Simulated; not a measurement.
Results of LDA (plane waves, PAW) for chalcopyrite AgGaSe₂.

Settings: plane-wave cutoff 520 eV, 8×8×8 k mesh, Fermi–Dirac smearing 0.01 eV, no spin polarisation, scalar-relativistic PAW data made under PBE.

Energies at three volumes about the minimum:

| V (Å³/atom) | E − E_lowest (meV/atom) |
|---|---|
| 22.996 | 2.05 |
| 23.465 | 0.00 |
| 23.934 | 1.90 |

Fit a parabola by hand: where is the minimum, and what is the bulk modulus?

Slopes: (0.00 − 2.05)/(23.465 − 22.996) = -4.371 and (1.90 − 0.00)/(23.934 − 23.465) = 4.051 meV/Å³. Curvature E″ = 2 × (4.051 − (-4.371))/(23.934 − 22.996) = 17.957 meV/Å⁶. From the middle of the first interval, the slope vanishes at V0 = 23.2305 − (-4.371)/17.957 = 23.474 Å³/atom. B = V0 E″ = 23.474 × 17.957 meV/Å³ × 0.1602 GPa per meV/Å³ = 67.5 GPa. The full Birch–Murnaghan fit to all volumes gives V0 = 23.465 Å³/atom and B0 = 67.4 GPa.

Shape and atoms are relaxed at each volume.

Note: the bulk modulus comes from volumes at which shape and atoms were relaxed.
